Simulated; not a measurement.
The gradient vanishes at this geometry of [CHO]+.

```xyz
3

C     -0.0029     0.0000    -0.0001
O      1.1102     0.0132     0.0142
H     -1.1074    -0.0131    -0.0142
```
Charge +1, spin multiplicity 1.

Task: A frequency calculation with PBE-D3(BJ)/def2-TZVP, restricted follows. What does it show?

Result: Minimum. Harmonic wavenumbers (cm⁻¹): 831, 831, 2184, 3141. The finite-difference Hessian keeps the D3 coordination weights fixed.
